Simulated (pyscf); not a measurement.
H₂N–Si(SiH₃)(SiH₃)–SiH₃ + SiH₄ -> H₂N–Si(SiH₃)(SiH₃)–SiH₂–SiH₃ + H₂ (four-centre exchange; singlet surface; H–Si, H–Si broken, Si–Si, H–H formed). Optimised with ωB97X-D3(BJ)/def2-SVP in PySCF. Energies in kcal/mol from the separated reactants.

| level | barrier | reaction energy |
|---|---|---|
| r²SCAN/def2-TZVP | 65.2 | +1.6 |
| B3LYP-D3(BJ)/def2-TZVP | 69.1 | +2.1 |
| PBE0-D3(BJ)/def2-TZVP | 63.3 | +0.2 |
| M06-2X/def2-TZVP | (withheld) | (withheld) |
| ωB97M-D3(BJ)/def2-TZVP | (withheld) | +4.0 |
| HF/def2-TZVP | 98.3 | +11.8 |

Task: What belongs in the gaps?

Result: 
- M06-2X/def2-TZVP, barrier: 71.5
- M06-2X/def2-TZVP, reaction energy: +2.4
- ωB97M-D3(BJ)/def2-TZVP, barrier: 71.1

The functionals in the table span 8.3 kcal/mol in this barrier, from PBE0-D3(BJ) to M06-2X. At the saddle there is also a short H–Si contact that neither side keeps. H₂N–Si(SiH₃)(SiH₃)–SiH₃ lies 12.7 kcal/mol over its isomer H₃Si–NH–SiH(SiH₃)–SiH₃ (electronic energy, ωB97M-D3(BJ)/def2-TZVP). One saddle was located; it need not be the lowest between these sides.
